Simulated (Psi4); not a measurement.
**UCAM-B3LYP/aug-cc-pVDZ run of CH2BCl (SMILES B[C]Cl)**

Aim: the vertical ionisation energy of CH2BCl at UCAM-B3LYP/aug-cc-pVDZ, from 2 runs. 

Program for the calculation: Psi4 1.11.

1 further run of the same task is left out (set aside as unsound or not needed).

## Step 1: Starting point

CH2BCl has 5 atoms, charge 0, and is taken as a triplet. SMILES: `B[C]Cl`. The coordinates come from a GFN2-xTB relaxation.

Bond lengths: B1–C2 1.474 Å, C2–Cl3 1.628 Å, B1–H4 1.177 Å, B1–H5 1.169 Å. Angles: B1–C2–Cl3 141.8°, C2–B1–H4 120.1°, C2–B1–H5 119.8°, H4–B1–H5 120.1°.

## Step 2: Energy and gradient at UCAM-B3LYP/aug-cc-pVDZ

calc.dat reads:

```
memory 1.6 GB

molecule {
  0 3
  B      0.414180     0.139370    -0.472520
  C     -0.487440     0.280880     0.684730
  Cl    -1.470630    -0.583120     1.652980
  H      0.575730    -0.915570    -0.969770
  H      0.968160     1.078440    -0.895430
  units angstrom
  symmetry c1
}

set {
  basis                aug-cc-pVDZ
  reference            uks
  puream               true
  e_convergence        1e-09
  d_convergence        1e-08
  scf_type             pk
  dft_radial_points    99
  dft_spherical_points 590
  maxiter              200
}

e_tot, wfn = gradient("cam-b3lyp", return_wfn=True)
oeprop(wfn, "MULLIKEN_CHARGES", "QUADRUPOLE", "MAYER_INDICES")
```

On the command line:

```bash
$ psi4 calc.dat calc.out -n 1
```

calc.out:

```text
[...]
  Running in c1 symmetry.
[...]
  Nuclear repulsion =   71.802307569803247
[...]
  Multiplicity = 3
[...]
  Nalpha       = 16
  Nbeta        = 14
[...]
    Number of basis functions: 91
[...]
   @UKS iter   1:  -523.94323887391704   -2.81202e-01   6.55581e-03 ADIIS/DIIS
[...]
   @UKS iter  13:  -524.20238341714048   -7.50333e-12   8.56278e-09 DIIS
[...]
   @S^2 Observed:                2.006853329E+00
[...]
    Orbital Energies [Eh]
    ---------------------
    Alpha Occupied:
       1A   -101.678590     2A    -10.345257     3A     -9.595676
       4A     -7.357838     5A     -7.351492     6A     -7.350102
       7A     -6.837823     8A     -1.016234     9A     -0.749997
      10A     -0.596703    11A     -0.498739    12A     -0.490044
      13A     -0.485121    14A     -0.421782    15A     -0.322109
      16A     -0.300214
    Alpha Virtual:
      17A      0.011350    18A      0.023649    19A      0.034305
      20A      0.039731    21A      0.053424    22A      0.064989
      23A      0.080458    24A      0.089325    25A      0.108995
[...]
  @UKS Final Energy:  -524.20238341714048
   => Energetics <=
    Nuclear Repulsion Energy =             71.8023075698032471
    One-Electron Energy =                -862.1323743064881455
    Two-Electron Energy =                 295.0643638688777060
    DFT Exchange-Correlation Energy =     -28.9366805493332535
    Empirical Dispersion Energy =           0.0000000000000000
    VV10 Nonlocal Energy =                  0.0000000000000000
    Total Energy =                       -524.2023834171404815
[...]
  -Total Gradient:
     Atom            X                  Y                   Z
    ------   -----------------  -----------------  -----------------
       1       -0.002712745879     0.005668710070     0.004943578015
       2       -0.001326296051    -0.018848519540    -0.003631055430
       3        0.011770058545     0.013436934164    -0.010792428600
       4       -0.001400204088     0.011940663689     0.005124205258
       5       -0.006335447257    -0.012200432810     0.004360446963
[...]
 Multipole Moments:
 ------------------------------------------------------------------------------------
     Multipole            Electronic (a.u.)      Nuclear  (a.u.)        Total (a.u.)
 ------------------------------------------------------------------------------------
 L = 1.  Multiply by 2.5417464519 to convert [e a0] to [Debye]
 Dipole X            :         -2.5709051            2.4036172           -0.1672879
 Dipole Y            :         -0.7073978            0.5550762           -0.1523215
 Dipole Z            :          2.9805309           -2.8168870            0.1636440
 Magnitude           :                                                    0.2792247
 L = 2.  Multiply by 1.3450342976 to convert [e a0^2] to [Debye ang]
 Quadrupole XX       :        -92.7582952           73.8236290          -18.9346662
 Quadrupole XY       :        -30.7386986           30.7264831           -0.0122156
[...]
  Mulliken Charges: (a.u.)
   Center  Symbol    Alpha    Beta     Spin     Total
       1     B     3.25149  3.12570  0.12579 -1.37719
       2     C     3.82899  2.26192  1.56707 -0.09091
       3    CL     8.54562  8.33559  0.21003  0.11879
       4     H     0.23078  0.16779  0.06299  0.60143
       5     H     0.14312  0.10900  0.03412  0.74788
   Total alpha = 16.00000, Total beta = 14.00000, Total charge = -0.00000
  Mayer Bond Indices:
  Total Bond Index:
[...]
```

Run time: 71 s. Hardware: 1 thread of Intel Xeon Platinum 8259CL at 2.50GHz (Skylake/Cascade Lake), shared host; peak memory 0.87 GiB.

## Step 3: The doublet cation at the same level

ch2bcl.inp reads:

```
memory 1600 mb

molecule system {
  1 2
  B      0.414180     0.139370    -0.472520
  C     -0.487440     0.280880     0.684730
  Cl    -1.470630    -0.583120     1.652980
  H      0.575730    -0.915570    -0.969770
  H      0.968160     1.078440    -0.895430
  units angstrom
  symmetry c1
}

set {
  basis                aug-cc-pVDZ
  reference            uks
  puream               true
  e_convergence        1e-09
  d_convergence        1e-08
  scf_type             pk
  dft_radial_points    99
  dft_spherical_points 590
  maxiter              200
}

e_tot, wfn = gradient("cam-b3lyp", return_wfn=True)
oeprop(wfn, "WIBERG_LOWDIN_INDICES", "MAYER_INDICES", "MULLIKEN_CHARGES", title="CAM-B3LYP")
print_variables()
```

On the command line:

```bash
$ psi4 -i ch2bcl.inp -o ch2bcl.out -n 1
```

ch2bcl.out, cut to the lines that bear on the results:

```text
[...]
  Running in c1 symmetry.
[...]
  Nuclear repulsion =   71.802307569803247
[...]
  Multiplicity = 2
[...]
  Nalpha       = 15
  Nbeta        = 14
[...]
    Number of basis functions: 91
[...]
   @UKS iter   1:  -523.64117372002443    2.08627e-02   5.76253e-03 ADIIS/DIIS
[...]
   @UKS iter  19:  -523.86110331170039   -8.86757e-12   4.52799e-09 DIIS
[...]
   @S^2 Observed:                7.567151184E-01
[...]
  @UKS Final Energy:  -523.86110331170039
   => Energetics <=
    Nuclear Repulsion Energy =             71.8023075698032471
    One-Electron Energy =                -853.7585197272501318
    Two-Electron Energy =                 286.7965883946329200
    DFT Exchange-Correlation Energy =     -28.7014795488863932
    Empirical Dispersion Energy =           0.0000000000000000
    VV10 Nonlocal Energy =                  0.0000000000000000
    Total Energy =                       -523.8611033117003899
[...]
 Multipole Moments:
 ------------------------------------------------------------------------------------
     Multipole            Electronic (a.u.)      Nuclear  (a.u.)        Total (a.u.)
 ------------------------------------------------------------------------------------
 L = 1.  Multiply by 2.5417464519 to convert [e a0] to [Debye]
 Dipole X            :         -1.9208862            2.4036172            0.4827310
 Dipole Y            :         -0.3597424            0.5550762            0.1953339
 Dipole Z            :          2.2742581           -2.8168870           -0.5426289
 Magnitude           :                                                    0.7520842
[...]
  -Total Gradient:
     Atom            X                  Y                   Z
    ------   -----------------  -----------------  -----------------
       1       -0.010622009263    -0.042629213252     0.001356672656
       2        0.031861148179     0.077588101875    -0.017695243071
       3       -0.019225948931    -0.041489235271     0.012106200586
       4        0.005454336216     0.015876072052    -0.002475839576
       5       -0.007472187409    -0.009348349793     0.006712988023
[...]
  Mulliken Charges: (a.u.)
   Center  Symbol    Alpha    Beta     Spin     Total
       1     B     3.00648  2.95553  0.05095 -0.96201
       2     C     3.34581  2.53885  0.80696  0.11533
       3    CL     8.31923  8.18477  0.13446  0.49600
       4     H     0.19780  0.19997 -0.00217  0.60222
[...]
```

Wall time 88 s (1 thread of Intel Xeon Platinum 8259CL at 2.50GHz (Skylake/Cascade Lake), shared host); peak memory 0.87 GiB.

## Step 4: Outcome

At UCAM-B3LYP/aug-cc-pVDZ:

| quantity | value |
| --- | --- |
| triplet CH2BCl: total energy | -524.20238 Eh |
| triplet CH2BCl: dipole moment | 0.71 D |
| triplet CH2BCl: HOMO energy (highest over α and β) | -8.17 eV |
| triplet CH2BCl: LUMO energy (lowest over α and β) | -2.56 eV |
| triplet CH2BCl: ⟨S²⟩ | 2.007 |
| triplet CH2BCl: largest force on an atom | 1.073 eV/Å |
| doublet cation: total energy | -523.86110 Eh |
| doublet cation: HOMO energy (highest over α and β) | -16.21 eV |
| doublet cation: LUMO energy (lowest over α and β) | -10.33 eV |
| doublet cation: ⟨S²⟩ | 0.757 |
| doublet cation: largest force on an atom | 4.408 eV/Å |
| vertical ionisation energy (to the doublet cation) | 9.287 eV |

What this shows: The vertical ionisation energy comes to 9.29 eV (214 kcal/mol). The largest force (triplet CH2BCl) is 1.07 eV/Å: the shape isn't a stationary point for this species at this level. Mulliken charges (triplet CH2BCl) run from -1.38 on B1 to +0.75 on H5; in a basis this large or diffuse they mean little. Mulliken charges (doublet cation) run from -0.96 on B1 to +0.75 on H5; in a basis this large or diffuse they mean little.
